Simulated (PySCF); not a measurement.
Input file for PySCF: R-MP2/6-31G* on NH3 (SMILES N).

```python
from pyscf import gto, scf, dft, mp
from pyscf.data.elements import chemcore

mol = gto.M(
    atom='''
    N     0.53122399   -0.74494698    3.07073120
    H     1.38666430   -0.19615997    3.02316728
    H     0.07825889   -0.56167718    3.96121358
    H     0.76564514   -1.72999248    3.01548682
    ''',
    basis='6-31g*',
    cart=True,
    charge=0, spin=0, verbose=3, max_memory=1800)
mf = scf.RHF(mol)
mf.conv_tol = 1e-8
mf.max_cycle = 100
mf.kernel()
if not mf.converged:
    mf = mf.newton().run(mf.mo_coeff, mf.mo_occ)
pt = mp.MP2(mf, frozen=chemcore(mol)).run()
```

Program output:

```
converged SCF energy = -56.1835487693919
E(RMP2) = -56.3537964767594  E_corr = -0.170247707367453
E(SCS-RMP2) = -56.3535022649672  E_corr = -0.169953495575292
```

Self-consistency was reached.

Cost: about 0.5 core-seconds (a rough figure).
